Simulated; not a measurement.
Candidates: stishovite (SiO2), rock-salt MgO, rutile TiO2, anatase TiO2 (metastable phase), cubic perovskite BaZrO3, corundum (α-Al2O3). Level: r²SCAN0 (plane waves, PAW).

The program's runs of these crystals have no spin polarisation.

Density-functional gaps are differences of (generalised) Kohn–Sham levels.

Measured gaps can lie in another order.

Levels without +SOC have no spin–orbit coupling; where heavier elements are present it shifts gaps, mostly down, and can invert bands. Cells: r²SCAN0 at the measured cell and atomic positions (in stishovite, atoms relaxed with PBEsol). The program's density-functional and Hartree–Fock values are scalar-relativistic unless marked +SOC, with PAW data made under PBE.

**Question.** Order them by their band gap at this level, smallest first.

**Answer.** rutile TiO2 (4.44 eV), anatase TiO2 (metastable phase) (4.67 eV), cubic perovskite BaZrO3 (5.86 eV), rock-salt MgO (7.86 eV), stishovite (SiO2) (9.14 eV), corundum (α-Al2O3) (9.46 eV)

The program is a first-principles code.
